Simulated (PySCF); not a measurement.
Screening by computed properties: pick the candidate that meets the target.

Species are written as SMILES; each is one conformer at its optimised geometry, gas phase, non-relativistic unless stated; the electronic structure was computed with PySCF and density fitting.

The conformers computed, where there is a choice (atom-mapped SMILES and torsion angles):
- `[CH2:1]=[CH:2][P@:3]([CH3:4])(=[O:5])[C:6]([F:7])=[C:8]([F:9])[F:10]`: C1–C2–P3–C4 132°, C2–P3–C6–F7 -119°
- `[CH:1]#[C:2][Si@@H:3]([O:4][SiH3:5])[Si@@H:6]([CH3:7])[PH2:8]`: C2–Si3–O4–Si5 52°, C2–Si3–Si6–C7 -104°, H–P8–Si6–Si3 51°, H–P8–Si6–Si3 143°
- `[CH2:1]=[CH:2][P@H:3](=[S:4])[c:5]1[cH:6][cH:7][cH:8][cH:9][n:10]1`: C1–C2–P3–S4 1°, C2–P3–C5–C6 122°
- `[CH3:1][S:2][c:3]1[n:4][n:5][n:6]([CH3:7])[c:8]1[CH3:9]`: C1–S2–C3–N4 0°

Question: Wanted: HOMO–LUMO gap between 6.5 eV and 7 eV (PBE0/pcSseg-1) and HOMO energy below -7 eV (PBE0/pcSseg-1), at GFN2-xTB geometries. Which candidate meets both?
A. `CSc1nnn(C)c1C`
B. `[SiH3]CC#CCCl`
C. `C#C[Si@@H](O[SiH3])[Si@@H](C)P`
D. `[SiH3][SiH3]`
E. `C=C[P@H](=S)c1ccccn1`
F. `FC(F)(F)F`
G. `C=C[P@](C)(=O)C(F)=C(F)F`

Answer: G. Computed values:
```
                       species  HOMO–LUMO gap  HOMO energy
          C=C[P@H](=S)c1ccccn1        5.14 eV     -6.70 eV
                 CSc1nnn(C)c1C        6.03 eV     -5.89 eV
C#C[Si@@H](O[SiH3])[Si@@H](C)P        6.36 eV     -7.30 eV
      C=C[P@](C)(=O)C(F)=C(F)F        6.64 eV     -7.64 eV
                 [SiH3]CC#CCCl        7.25 eV     -7.46 eV
                  [SiH3][SiH3]        9.03 eV     -8.78 eV
                     FC(F)(F)F       17.49 eV    -12.63 eV
```

Timing: 7 timed runs behind this (PBE0/pcSseg-1 NMR shielding; inputs of 5 to 19 atoms) took 2.5 to 84 s of wall time each (median 47 s), on one thread of various Arm Neoverse and Intel Xeon processors (where recorded). Some hosts were shared with other jobs, which can slow a run.
